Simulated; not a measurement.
A run for the program: R-CCSD(T)/aug-cc-pVDZ on H2O (SMILES O) with ghost functions, monomers drawn apart or pushed together.

Input:
```yaml
crystal:
  periodic: [false, false, false]
  atoms:
    - {symbol: O, position_ang: [-0.13957094, 0.04763929, -0.29292109]}
    - {symbol: H, position_ang: [-0.19305451, 0.01711521, 0.66818321]}
    - {symbol: H, position_ang: [0.40526958, -0.70618005, -0.54001064]}
basis:
  gaussian:
    orbitals: aug-cc-pVDZ
    ghost_atoms:
      - {symbol: N, position_ang: [0.17600821, -0.15162130, 5.01326351]}
      - {symbol: N, position_ang: [0.08174109, -0.18847472, 3.92762132]}
magnetization: {spin_polarized: false}
correlation: {method: ccsd_t, electrons: outside_noble_gas}
scf: {lower_state_search: off}
```

Program output:

```
WARN dft: RAYON_NUM_THREADS=1 ignored (pool sized by the plan → 1); use --threads N
Functional definition: HF
these checks for a lower state are left out or cut short: stability, starts, cluster_reference, orbital_swaps, neighbouring_geometries, increment
integrals: 0.07 GiB planned
638 factors; integrals over basis functions are off by at most 8.3e-4 eV
mean field: 0.10 GiB planned
mean field evaluation 1: about -2067.3154 eV, gradient 3.3e1 eV
mean field evaluation 2: about -2067.3147 eV, gradient 3.3e1 eV
mean field evaluation 4: about -2069.1762 eV, gradient 1.5e0 eV
mean field evaluation 8: about -2069.1839 eV, gradient 5.8e-4 eV
mean field -2069.18391460 eV, -76.0411063184 hartree, gradient 2.0e-6 eV, S^2 0.000000; 0 other end points of the search recorded, 0 dependent functions left out
1 core orbitals not correlated
reference -2069.18391460 eV, -76.0411063184 hartree; 4, 4 occupied and 82, 82 virtual orbitals, 638 factors
second order -5.98300687 eV of doubles, -0.00000000 eV of singles
coupled cluster: 0.23 GiB planned
cycle   1  -6.03999540 eV  change   -5.7e-2 eV  update   5.2e-2
cycle   2  -6.16033955 eV  change   -1.2e-1 eV  update   1.4e-2
cycle   3  -6.19631953 eV  change   -3.6e-2 eV  update   7.0e-3
cycle   4  -6.19387192 eV  change    2.4e-3 eV  update   1.2e-3
cycle   5  -6.19354184 eV  change    3.3e-4 eV  update   4.3e-4
cycle   6  -6.19367112 eV  change   -1.3e-4 eV  update   1.2e-4
cycle   7  -6.19363650 eV  change    3.5e-5 eV  update   4.0e-5
cycle   8  -6.19362120 eV  change    1.5e-5 eV  update   1.3e-5
cycle   9  -6.19361951 eV  change    1.7e-6 eV  update   4.7e-6
perturbative correction -0.14313112 eV, -0.0052599717 hartree
Total energy: -2075.52066524 eV, -76.2739776090 hartree
Checks for a lower state left out: stability, starts, cluster_reference, orbital_swaps, neighbouring_geometries, increment
```

The calculation finished and met its thresholds.

Cost: about 2.4 core-seconds (a rough figure).
